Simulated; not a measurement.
A set of cells, compared by their volume per atom.

Cell A: Y (hcp, P6₃/mmc), 2 atoms in the cell, k-point mesh 24×24×10 on the run's own vectors.
```
CELL_PARAMETERS angstrom
      3.65246     0.00000     0.00000
     -1.82623     3.16312     0.00000
      0.00000     0.00000     5.70286
ATOMIC_POSITIONS crystal
  Y  0.33333 0.66667 0.75000
  Y  0.66667 0.33333 0.25000
```

Cell B: Y (diamond, Fd-3m), 2 atoms in the cell; this is a structure built by hand that this text hasn't matched to a measured one, k-point mesh 14×14×14 on the run's own vectors.
```
CELL_PARAMETERS angstrom
      0.00000     3.55161     3.55161
      3.55161     0.00000     3.55161
      3.55161     3.55161     0.00000
ATOMIC_POSITIONS crystal
  Y  0.00000 0.00000 0.00000
  Y  0.25000 0.25000 0.25000
```

Plane-wave PAW calculations with the program, its default PAW set. Each column's cells are at rest at that level. No structure search was made; lower ones may exist. The meshes named are those of the closing points.

Values (Å³):

| cell | PBE | r2SCAN (own geometry) |
|---|---|---|
| A | 32.94 | 33.57 |
| B | 44.80 | 41.37 |

With PBE the value of B exceeds that of A by 11.86 Å³. With r2SCAN (own geometry) the value of B exceeds that of A by 7.8 Å³.
